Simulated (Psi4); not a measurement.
# BH2F (SMILES BF): PBE/3-21G (sweep point 2)

What is the vertical ionisation energy of BH2F at PBE/3-21G (sweep point 2)? 

The results are computed with Psi4 1.11.

## Step 1: Starting point

BH2F: 4 atoms, total charge 0, spin state singlet. SMILES: `BF`. The shape is that of a PBE0-D4/def2-TZVP optimisation.

Bond lengths: B1–F2 1.317 Å, B1–H3 1.197 Å, B1–H4 1.198 Å. Angles: F2–B1–H3 117.8°, F2–B1–H4 117.8°, H3–B1–H4 124.4°.

## Step 2: The energy at PBE/3-21G (sweep point 2)

Input file calc.in:

```
memory 1600 mb

molecule molecule1 {
  0 1
  B     -0.027300    -0.004000    -0.030800
  F      1.061200    -0.296700     0.649900
  H     -1.012500    -0.649100     0.186200
  H      0.034200     0.889600    -0.825600
  symmetry c1
}

set globals {
  basis                3-21G
  reference            rks
  puream               true
  scf_type             pk
  dft_radial_points    99
  dft_spherical_points 590
}

energy('pbe')
print_variables()
```

Run with:

```
$ psi4 -n 1 calc.in calc.out
```

calc.out:

```text
[...]
  Running in c1 symmetry.
[...]
  Nuclear repulsion =   27.175758468175218
[...]
  Multiplicity = 1
[...]
  Nalpha       = 8
  Nbeta        = 8
[...]
    Number of basis functions: 22
[...]
   @RKS iter   1:  -125.06474446721407   -4.01806e-01   9.92347e-03 ADIIS/DIIS
[...]
   @RKS iter   7:  -125.09059494947374   -1.38567e-09   1.46854e-07 DIIS
[...]
    Orbital Energies [Eh]
    ---------------------
    Doubly Occupied:
       1A    -24.178285     2A     -6.530356     3A     -1.124283
       4A     -0.490115     5A     -0.414809     6A     -0.397860
       7A     -0.393215     8A     -0.273517
[...]
  @RKS Final Energy:  -125.09059494947374
   => Energetics <=
    Nuclear Repulsion Energy =             27.1757584681752178
    One-Electron Energy =                -226.1825841007247959
    Two-Electron Energy =                  88.9642033417278810
    DFT Exchange-Correlation Energy =     -15.0479726586520464
    Empirical Dispersion Energy =           0.0000000000000000
    VV10 Nonlocal Energy =                  0.0000000000000000
    Total Energy =                       -125.0905949494737399
[...]
 Multipole Moments:
 ------------------------------------------------------------------------------------
     Multipole            Electronic (a.u.)      Nuclear  (a.u.)        Total (a.u.)
 ------------------------------------------------------------------------------------
 L = 1.  Multiply by 2.5417464519 to convert [e a0] to [Debye]
 Dipole X            :          1.7895733           -1.8791707           -0.0895974
 Dipole Y            :         -0.4813937            0.5054210            0.0240273
 Dipole Z            :          1.1193452           -1.1752995           -0.0559543
 Magnitude           :                                                    0.1083323
[...]
```

Run time: 2.1 s. Hardware: 1 thread of AMD EPYC 9R45 (Zen 5), shared host; peak memory 0.34 GiB.

## Step 3: The doublet cation, same level

Input file input.dat:

```
memory 1600 MB

molecule m {
  1 2
  B     -0.027300    -0.004000    -0.030800
  F      1.061200    -0.296700     0.649900
  H     -1.012500    -0.649100     0.186200
  H      0.034200     0.889600    -0.825600
  units angstrom
  symmetry c1
}

set basis 3-21G
set reference uks
set puream true
set scf_type pk
set dft_radial_points 99
set dft_spherical_points 590
set maxiter 150

e_tot, wfn = energy('pbe', return_wfn=True)
print_variables()
```

Run with:

```
$ psi4 input.dat output.dat -n 1
```

output.dat:

```text
[...]
  Running in c1 symmetry.
[...]
  Nuclear repulsion =   27.175758468175218
[...]
  Multiplicity = 2
[...]
  Nalpha       = 8
  Nbeta        = 7
[...]
    Number of basis functions: 22
[...]
   @UKS iter   1:  -124.61506227310106    4.78759e-02   1.14003e-02 ADIIS/DIIS
[...]
   @UKS iter   9:  -124.64942568310842   -4.56765e-10   2.55044e-07 DIIS
[...]
   @S^2 Observed:                7.529739833E-01
[...]
    Orbital Energies [Eh]
    ---------------------
    Alpha Occupied:
       1A    -24.579662     2A     -6.917615     3A     -1.502607
       4A     -0.853094     5A     -0.800012     6A     -0.763890
       7A     -0.752069     8A     -0.663528
    Alpha Virtual:
       9A     -0.397957    10A     -0.185615    11A     -0.169666
      12A     -0.082647    13A      0.052513    14A      0.102935
      15A      0.145204    16A      0.301545    17A      0.682148
      18A      0.725659    19A      1.418449    20A      1.551117
      21A      1.604817    22A      3.016779
[...]
  @UKS Final Energy:  -124.64942568310842
   => Energetics <=
    Nuclear Repulsion Energy =             27.1757584681752178
    One-Electron Energy =                -220.3132398427960368
    Two-Electron Energy =                  83.1264226956391781
    DFT Exchange-Correlation Energy =     -14.6383670041267759
    Empirical Dispersion Energy =           0.0000000000000000
    VV10 Nonlocal Energy =                  0.0000000000000000
    Total Energy =                       -124.6494256831084186
[...]
 Multipole Moments:
 ------------------------------------------------------------------------------------
     Multipole            Electronic (a.u.)      Nuclear  (a.u.)        Total (a.u.)
 ------------------------------------------------------------------------------------
 L = 1.  Multiply by 2.5417464519 to convert [e a0] to [Debye]
 Dipole X            :          0.6277391           -1.8791707           -1.2514315
 Dipole Y            :         -0.1688210            0.5054210            0.3366000
 Dipole Z            :          0.3926255           -1.1752995           -0.7826741
 Magnitude           :                                                    1.5139218
[...]
```

Run time: 3 s. Hardware: 1 thread of AMD EPYC 9R45 (Zen 5), shared host; peak memory 0.34 GiB.

## Step 4: What came out

At PBE/3-21G (sweep point 2):

| quantity | value |
| --- | --- |
| singlet BH2F: total energy | -125.09059 Eh |
| singlet BH2F: dipole moment | 0.28 D |
| singlet BH2F: HOMO energy | -7.44 eV |
| singlet BH2F: LUMO energy | -1.83 eV |
| singlet BH2F: HOMO–LUMO gap | 5.61 eV |
| doublet cation: total energy | -124.64943 Eh |
| doublet cation: HOMO energy (highest over α and β) | -18.06 eV |
| doublet cation: LUMO energy (lowest over α and β) | -16.56 eV |
| doublet cation: ⟨S²⟩ | 0.753 |
| vertical ionisation energy (to the doublet cation) | 12.005 eV |

In words: The vertical ionisation energy comes to 12.00 eV (1158 kJ/mol). −ε(HOMO) before ionisation, 7.44 eV, is 4.56 eV below this ionisation energy.
